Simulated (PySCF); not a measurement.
Structure problem from calculated spectra and properties.

Formula: C6H7N.

| Item | Value |
| --- | --- |
| 13C NMR | chemical shifts (computed TMS as zero) by class: 152.2 (1 C), 135.1 (2 C), 121.7 (1 C), 116.6 (2 C) ppm [GIAO PBE0/pcSseg-1] |
| Rotational structure | rotational constants A, B, C: 5.685, 2.640, 1.805 GHz [GFN2-xTB] |
| NMR, other nuclei | isotropic shieldings of nuclei other than C and H, by class: 191 (1 N) ppm [GIAO PBE0/pcSseg-1] |
| 1H NMR | chemical shifts (computed TMS as zero) by class: 7.41 (2 H), 6.85 (1 H), 6.72 (2 H), 3.36 (2 H) ppm [GIAO PBE0/pcSseg-1] |
| Dipole | 1.78 D [PBE0/pcSseg-1] |

Electronic properties: PySCF, gas phase, density fitting. Levels stand in brackets. Isolated species at its GFN2-xTB geometry, gas phase. NMR values are class means; diastereotopic atoms form classes of their own.

Problem. What is the compound? Reason from the data.

Solution. Numbering: `[NH2:1][c:2]1[cH:3][cH:4][cH:5][cH:6][cH:7]1`. Its formula, C6H7N, gives 4 degrees of unsaturation: 1 ring and 3 π bonds in the structure found (Kekulé form). 6 carbons fall into 4 classes; from least to most shielded: aromatic carbon bearing nitrogen [C2] (152.2 ppm), aromatic CH carbon [C4/C6] (135.1 ppm, 2 C), aromatic CH carbon [C5] (121.7 ppm), aromatic CH carbon [C3/C7] (116.6 ppm, 2 C). Hydrogen classes from least to most shielded: 2 H on the meta carbons, C4/C6 (7.41 ppm), 1 H on the para carbon, C5 (6.85 ppm), 2 H on the ortho carbons, C3/C7 (6.72 ppm), 2 H on an aniline-type nitrogen, N1 (3.36 ppm). The other shieldings belong to: 191 ppm, aniline-type nitrogen [N1]. The optimised geometry has point group Cs and is an asymmetric top. Structure: `c1ccc(cc1)N`. Computed isomers that give other values at the same levels: `Cc1cccnc1` (13C chemical shifts (computed TMS as zero) by class: 156.0 (1 C), 153.0 (1 C), 141.7 (1 C), 137.8 (1 C), 128.1 (1 C), 21.1 (1 C) ppm); `C=C1CC[C@H]1C#N` (13C chemical shifts (computed TMS as zero) by class: 151.4 (1 C), 125.1 (1 C), 121.0 (1 C), 30.6 (1 C), 29.1 (1 C), 22.8 (1 C) ppm); `C#CCCCC#N` (13C chemical shifts (computed TMS as zero) by class: 123.9 (1 C), 87.6 (1 C), 77.0 (1 C), 30.2 (1 C), 19.0 (1 C), 15.7 (1 C) ppm). The assignments are read from this structure; whether some other isomer fits the data as well wasn't checked.

Conformer computed: `[NH2:1][c:2]1[cH:3][cH:4][cH:5][cH:6][cH:7]1`: H–N1–C2–C3 -161°, H–N1–C2–C3 -22°.

Timing: 4 timed runs behind this (PBE0/pcSseg-1 NMR shielding; inputs of 14 atoms) took 11 to 18 s of wall time each, on one thread (processor not recorded).
